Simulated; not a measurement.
Input file for the program: R-CCSD(T)/aug-cc-pVTZ on C2H2 (SMILES C#C) with ghost functions, monomers drawn apart or pushed together.

Input:
```yaml
crystal:
  periodic: [false, false, false]
  atoms:
    - {symbol: C, position_ang: [-0.06386317, -0.10423783, 3.42416050]}
    - {symbol: C, position_ang: [-0.09712389, 0.04131004, 4.61318999]}
    - {symbol: H, position_ang: [-0.03257254, -0.22749761, 2.36213527]}
    - {symbol: H, position_ang: [-0.12771733, 0.16617106, 5.66778218]}
basis:
  gaussian:
    orbitals: aug-cc-pVTZ
    ghost_atoms:
      - {symbol: O, position_ang: [0.08451706, -0.31129143, -0.10994372]}
      - {symbol: H, position_ang: [0.94369633, -0.13828417, -0.50903880]}
      - {symbol: H, position_ang: [-0.54012803, 0.24480787, -0.58740955]}
magnetization: {spin_polarized: false}
correlation: {method: ccsd_t, electrons: outside_noble_gas}
scf: {lower_state_search: off}
```

Question: Predict the final total energy.

Answer: -77.1921 hartree (reference determinant -76.8505, T1 diagnostic 0.013).

Question: How many basis functions does it have, and what does it roughly cost on one machine?

Answer: 230 functions; very roughly 5 core-minutes.
